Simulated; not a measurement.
Two isomers of C5H8: A = `C1C[C@H]2C[C@@H]12`, B = `C=C=CCC`.

Gas-phase electronic energies from the program, PBE0-D4/def2-TZVP geometries. CBS: MP2 limit from def2 TZ/QZ plus the TZ coupled-cluster correction, frozen cores. DFT in def2-TZVPP. Each species was taken in one conformer, which may not be the lowest.

A:

Z-matrix (Å, degrees):
```
C
C 1 1.522
C 1 1.553 2 89.4
H 1 1.094 2 115.8 3 -120.1
H 1 1.090 2 113.2 3 113.6
C 2 1.492 1 109.9 3 57.4
C 2 1.522 1 90.6 3 0.0
H 2 1.083 1 125.8 3 -141.4
H 3 1.090 1 111.9 2 114.8
H 3 1.094 1 117.1 2 -118.9
H 6 1.087 2 120.0 1 31.7
H 6 1.084 2 115.4 1 175.3
H 7 1.083 2 128.9 1 -139.4
```

B:

```xyz
13

C     2.2446   -0.8864    1.3252
C     1.4339   -0.4334    0.4145
C     0.6188    0.0261   -0.4895
C    -0.6164    0.8292   -0.2018
C    -1.8821    0.1350   -0.6877
H     2.0952   -1.8611    1.7792
H     3.0994   -0.3061    1.6585
H     0.8313   -0.1979   -1.5344
H    -0.6784    1.0229    0.8714
H    -0.5262    1.8043   -0.6945
H    -1.8353   -0.0638   -1.7617
H    -2.0211   -0.8214   -0.1789
H    -2.7637    0.7524   -0.5003
```

Problem. Which isomer does CCSD(T)/CBS put lower? Give the gap. (Estimate.)

Solution. The calculation gave: B, by 2.2 kcal/mol.

Problem. Give E(B) − E(A) in kcal/mol with MP2/def2-TZVPP, r2SCAN-D4, CCSD/def2-TZVPP, B2PLYP, CCSD(T)/def2-TZVPP, ωB97M-V, PBE-D4. (An estimate is asked.)

Solution. Computed: MP2/def2-TZVPP 2.6, r2SCAN-D4 -2.8, CCSD/def2-TZVPP -1.8, B2PLYP -6.0, CCSD(T)/def2-TZVPP -2.0, ωB97M-V -0.5, PBE-D4 -1.6. The order is the other way round with MP2/def2-TZVPP.

Problem. Does the order hold for the free energy at 298.15 K (harmonic terms from PBE0-D4)? (Estimate.)

Solution. Computed: Yes: G(B) − G(A) = -6.2 kcal/mol, for one conformer each.

Largest T1 diagnostic: 0.011.

Leaving LDA and LC-ωPBE aside and taking each functional with its dispersion term where it has one, the values, not all of them listed here, spread over 17.9 kcal/mol, from BLYP-D4 to PBE-QIDH. LDA lies +8.3 kcal/mol from PBE without D4. From BLYP to BHLYP (50 % exact exchange), in def2-TZVPP and without D4, E(B) − E(A) moves by +8.7 kcal/mol.

Wall times of runs on species here (13 atoms): BLYP-D4/def2-TZVPP single point (2 runs), 1.9 to 2.3 s each; PBE-D4/def2-TZVPP single point (2 runs), 2.4 to 2.8 s each; r2SCAN-D4/def2-TZVPP single point (2 runs), 4.1 to 4.9 s each; B97M-V/def2-TZVPP single point (2 runs), 8 to 11 s each; PBE0-D4/def2-TZVP relaxation (2 runs), 18 to 32 s each; PBE0-D4/def2-TZVP vibrational analysis (2 runs), 95 s to 2.4 min each. They ran on 4 threads of Arm Neoverse V1 or Arm Neoverse V2. The hosts were shared, and the program was a development build.
